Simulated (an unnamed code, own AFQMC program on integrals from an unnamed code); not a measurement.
## SiH$_{2}$O, singlet in cc-pVDZ, levels against CCSDT(Q)

| atom | x (Å) | y (Å) | z (Å) |
| --- | --- | --- | --- |
| Si | 0.0000 | 0.1216 | 0.5826 |
| O | 0.0000 | -0.2258 | -1.0380 |
| H | 0.0000 | 1.3607 | 1.4829 |
| H | 0.0000 | -1.1655 | -1.2387 |

Connectivity, by distances: SiH–OH.

Basis cc-pVDZ. Only valence electrons are correlated. The unnamed code and our own AFQMC program on the same integrals; the CISD trial comes from CCSD amplitudes, and released means the phaseless constraint is let go. Free AFQMC starts from the CCSD state and is never constrained. Its projection time is finite, and what remains of the start isn't in its error. Error bars are statistical, one sigma.

Determinant: RHF, the one that the program's search chose, which needn't be the lowest solution. The geometry is a point of a scan.

No full CI on the walks' own integrals is used here; CCSDT(Q) serves as the reference and is uncertain by about the last step of the cluster series.

Cautions: higher spins were not checked; restricted determinant unstable towards unrestricted (UHF 287 meV lower, ⟨S²⟩ 0.62).

```
T1 diagnostic                               : 0.0184
weight of the determinant in the CISD state : 0.870
size of the correlated space                : 12 electrons in 36 orbitals
```

Reference: CCSDT(Q), correlation energy -8.437 eV. The released energy is read at 2.40 1/Eh (meV from the phaseless value at times in 1/Eh: -6 ± 31 at 0.24, -7 ± 22 at 0.51, -41 ± 25 at 0.99, -24 ± 22 at 1.62, -44 ± 36 at 2.40).

```tsv
level	E − E(reference) (kJ/mol)	share of correlation (%)
HF	814.0	0.00
MP2	89.7	88.98
CCSD	24.7	96.97
CCSD(T)	4.5	99.45
CCSDT	2.4	99.70
ph-AFQMC/CISD	0.3 ± 1.8	99.97
released AFQMC	-4.0 ± 3.5	100.49
free AFQMC	1.4 ± 2.2	99.83
```

Free projections are given only where their last times agree within the noise and don't stop above the reference; a slow remainder of the start can still hide under it. A walk keeps the symmetry of its determinant, which the program's search chose and which needn't be the lowest solution, so a lower state of the same spin and another symmetry isn't excluded. Released energies are given only where the last usable release times agree within the noise; a slower fall can still hide under it.

Wall-clock times with 4 atoms in the input: CCSD(T)/cc-pVDZ in the unnamed code, 0.36 s; CCSDT(Q)/cc-pVDZ in the unnamed code, 3.8 s. They ran on one thread of AMD EPYC 9R14 (Zen 4). The hosts were shared with other jobs. The unnamed code was a development build.
